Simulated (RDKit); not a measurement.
**C2H5N (aziridine): levels of theory compared**

We compute a comparison of 3 runs (MMFF94, UFF, extended Hückel) of C2H5N (aziridine). The job is set up through a Python script.

The calculation is run with RDKit 2026.09.1.

1 further run of the same task is left out (set aside as unsound or not needed).

### 1 The system as given

The species is C2H5N (8 atoms), meant as a singlet with charge 0. As SMILES, `C1CN1`. Geometry: relaxed at PBE0-D4/def2-TZVP.

Bond lengths: C1–C2 1.474 Å, C1–N3 1.458 Å, C2–N3 1.458 Å, C1–H4 1.085 Å, C1–H5 1.084 Å, C2–H6 1.084 Å, C2–H7 1.085 Å, N3–H8 1.013 Å. Some angles: C1–C2–N3 59.6°, C2–C1–N3 59.6°, C1–N3–C2 60.7°, C1–C2–H6 119.8°, C1–C2–H7 117.8°, N3–C2–H6 114.9°, N3–C2–H7 118.8°, C2–C1–H4 117.8°, C2–C1–H5 119.8°, N3–C1–H4 118.8°.

### 2 The energy at MMFF94 (run 1)

mol.xyz

```xyz
8

C     -0.441950     0.372860    -0.526630
C      0.701820     0.041300     0.342680
N     -0.646410    -0.379240     0.705850
H     -0.523890    -0.146250    -1.476300
H     -0.850360     1.377350    -0.521460
H      1.130680     0.803020     0.984310
H      1.406100    -0.705720    -0.009460
H     -0.775990    -1.363310     0.501020
```

ff.py

```python
# MMFF94 energy with RDKit
import json
import numpy as np
from rdkit import Chem
from rdkit.Chem import AllChem
from rdkit.Chem import rdDetermineBonds

m = Chem.MolFromXYZFile("mol.xyz")
rdDetermineBonds.DetermineBonds(m, charge=0)
print("perceived SMILES:", Chem.MolToSmiles(Chem.RemoveHs(m)))
symbols = [a.GetSymbol() for a in m.GetAtoms()]
start = m.GetConformer().GetPositions().copy()

props = AllChem.MMFFGetMoleculeProperties(m, mmffVariant="MMFF94")
ff = AllChem.MMFFGetMoleculeForceField(m, props)
e = ff.CalcEnergy()
g = np.array(ff.CalcGrad()).reshape(-1, 3)
print(f"MMFF94 energy {e:.5f} kcal/mol, gradient norm {np.linalg.norm(g):.4f} kcal/mol/angstrom")
print("atom  type  charge   gradient")
for i, a in enumerate(symbols):
    print(f"{a:<2}{i + 1:<3} {props.GetMMFFAtomType(i):4d} {props.GetMMFFPartialCharge(i):8.4f}  " + " ".join(f"{c:9.4f}" for c in g[i]))
names = ["Bond", "Angle", "StretchBend", "Oop", "Torsion", "VdW", "Ele"]
terms = []
for name in names:
    for other in names:
        getattr(props, f"SetMMFF{other}Term")(other == name)
    terms.append(AllChem.MMFFGetMoleculeForceField(m, props).CalcEnergy())
    print(f"{name:<12} {terms[-1]:11.5f} kcal/mol")
json.dump(dict(symbols=symbols, start=start.tolist(), energy=e, gradient=g.tolist(), charges_other=[props.GetMMFFPartialCharge(i) for i in range(len(symbols))], atom_types=[str(props.GetMMFFAtomType(i)) for i in range(len(symbols))], energy_term_names=names, energy_terms=terms), open("results.json", "w"))
```

Command:

```sh
$ python ff.py
```

What it wrote:

```text
perceived SMILES: C1CN1
MMFF94 energy 21.94301 kcal/mol, gradient norm 28.4754 kcal/mol/angstrom
atom  type  charge   gradient
C 1     22  -0.0420    12.8654   -8.3624   10.4987
C 2     22  -0.0420   -15.1375   -0.2411  -10.7872
N 3      8  -0.6760    -2.6093   -1.0022    3.0547
H 4      5   0.1000     1.6778    1.2001   -2.5214
H 5      5   0.1000    -2.1968    0.0624   -0.2959
H 6      5   0.1000     0.7374   -0.7887    1.9407
H 7      5   0.1000     2.3786    0.9967   -1.9871
H 8     23   0.3600     2.2844    8.1352    0.0975
Bond             0.20962 kcal/mol
Angle            0.46093 kcal/mol
StretchBend      0.05788 kcal/mol
Oop              0.00000 kcal/mol
Torsion          4.06416 kcal/mol
VdW              0.09565 kcal/mol
Ele             17.05478 kcal/mol
```

It took 0.22 s on 1 thread of Arm Neoverse V1, shared host.

### 3 A single-point energy at UFF (run 2)

mol.sdf

```

     RDKit          3D

  8  8  0  0  0  0  0  0  0  0999 V2000
   -0.4420    0.3729   -0.5266 C   0  0  0  0  0  0  0  0  0  0  0  0
    0.7018    0.0413    0.3427 C   0  0  0  0  0  0  0  0  0  0  0  0
   -0.6464   -0.3792    0.7058 N   0  0  0  0  0  0  0  0  0  0  0  0
   -0.5239   -0.1462   -1.4763 H   0  0  0  0  0  0  0  0  0  0  0  0
   -0.8504    1.3774   -0.5215 H   0  0  0  0  0  0  0  0  0  0  0  0
    1.1307    0.8030    0.9843 H   0  0  0  0  0  0  0  0  0  0  0  0
    1.4061   -0.7057   -0.0095 H   0  0  0  0  0  0  0  0  0  0  0  0
   -0.7760   -1.3633    0.5010 H   0  0  0  0  0  0  0  0  0  0  0  0
  2  1  1  0
  3  2  1  0
  3  1  1  0
  4  1  1  0
  5  1  1  0
  6  2  1  0
  7  2  1  0
  8  3  1  0
M  END
$$$$
```

job.py

```python
# UFF energy with RDKit
import json
import numpy as np
from rdkit import Chem
from rdkit.Chem import AllChem

mol = Chem.MolFromMolFile("mol.sdf", removeHs=False)
symbols = [a.GetSymbol() for a in mol.GetAtoms()]
start = mol.GetConformer().GetPositions().copy()

ff = AllChem.UFFGetMoleculeForceField(mol)
e = ff.CalcEnergy()
g = np.array(ff.CalcGrad()).reshape(-1, 3)
print(f"UFF energy {e:.5f} kcal/mol, gradient norm {np.linalg.norm(g):.4f} kcal/mol/angstrom")
json.dump(dict(symbols=symbols, start=start.tolist(), energy=e, gradient=g.tolist()), open("results.json", "w"))
```

Command:

```sh
$ python job.py
```

What it wrote:

```text
UFF energy 344.26409 kcal/mol, gradient norm 93.9141 kcal/mol/angstrom
```

It took 0.2 s on 1 thread of Arm Neoverse V1, shared host.

### 4 Energy and one-electron properties at extended Hückel (run 3)

mol.xyz is that of step 2.

job.py

```python
import json
import numpy as np
from rdkit import Chem
from rdkit.Chem import AllChem
from rdkit.Chem import rdDetermineBonds
from rdkit.Chem import rdEHTTools

molecule = Chem.MolFromXYZFile("mol.xyz")
symbols = [a.GetSymbol() for a in molecule.GetAtoms()]
start = molecule.GetConformer().GetPositions().copy()

ok, res = rdEHTTools.RunMol(molecule, keepOverlapAndHamiltonianMatrices=True)
if not ok:
    raise RuntimeError("the extended Hueckel run failed")
eps = np.array(res.GetOrbitalEnergies())
nel = res.numElectrons
homo = (nel + 1) // 2 - 1
print(f"{res.numOrbitals} orbitals, {nel} valence electrons, sum of one-electron energies {res.totalEnergy:.4f} eV")
for i in range(max(0, homo - 8), min(len(eps), homo + 4)):
    print(f"{i + 1:4d} {eps[i]:10.4f} eV", "(HOMO)" if i == homo else "(LUMO)" if i == homo + 1 else "")
q = np.array(res.GetAtomicCharges())
print("Mulliken charges:", " ".join(f"{a}{i + 1}={c:+.3f}" for i, (a, c) in enumerate(zip(symbols, q))))
op = res.GetReducedOverlapPopulationMatrix()
pairs = [(k, i, op[i * (i + 1) // 2 + k]) for i in range(len(symbols)) for k in range(i) if abs(op[i * (i + 1) // 2 + k]) > 0.1]
print("reduced overlap populations above 0.1")
for k, i, p in pairs:
    print(f"  {symbols[k]}{k + 1}-{symbols[i]}{i + 1} {p:7.3f}")
json.dump(dict(symbols=symbols, start=start.tolist(), energy=res.totalEnergy * 23.060548, homo=eps[homo], lumo=eps[homo + 1] if homo + 1 < len(eps) else None, orbital_energies=eps.round(4).tolist(), charges_mulliken=q.tolist(), bond_orders=[[k + 1, i + 1, round(p, 4)] for k, i, p in pairs], nel=nel), open("results.json", "w"))
```

Command:

```sh
$ python job.py
```

What it wrote:

```text
17 orbitals, 18 valence electrons, sum of one-electron energies -327.6562 eV
   1   -30.5562 eV
   2   -22.8471 eV
   3   -21.5261 eV
   4   -16.8513 eV
   5   -15.7991 eV
   6   -14.9768 eV
   7   -14.4473 eV
   8   -13.9115 eV
   9   -12.9128 eV (HOMO)
  10    -4.8491 eV (LUMO)
  11     1.3642 eV
  12     5.3196 eV
Mulliken charges: C1=+0.212 C2=+0.212 N3=-0.744 H4=+0.020 H5=+0.020 H6=+0.020 H7=+0.020 H8=+0.240
reduced overlap populations above 0.1
  C1-C2   0.675
  C1-N3   0.580
  C2-N3   0.580
  C1-H4   0.795
  C1-H5   0.802
  C2-H6   0.802
  C2-H7   0.795
  N3-H8   0.733
```

It took 0.2 s on 1 thread of Arm Neoverse V1, shared host.

Atomic charges (e):

| atom | Mulliken |
| --- | --- |
| C1 | +0.212 |
| C2 | +0.212 |
| N3 | -0.744 |
| H4 | +0.020 |
| H5 | +0.020 |
| H6 | +0.020 |
| H7 | +0.020 |
| H8 | +0.240 |

### 5 Overview of the runs

```
run            level        task  energy (Eh)  largest force (eV/Å)  wall time
  1           MMFF94      energy     0.034968                 0.806     0.22 s
  2              UFF      energy     0.548620                 2.110      0.2 s
  3  extended Hückel  properties   -12.041142                     –      0.2 s
```

### 6 Summary of results

| quantity | value |
| --- | --- |
| run 3: sum of orbital energies | -12.04114 Eh |
| run 3: HOMO energy | -12.91 eV |
| run 3: LUMO energy | -4.85 eV |
| run 3: HOMO–LUMO gap | 8.06 eV |

**Reading.** Force-field and semi-empirical energies have zeros of their own, so their totals don't compare. All runs together took 0.62 s, the longest 0.22 s.
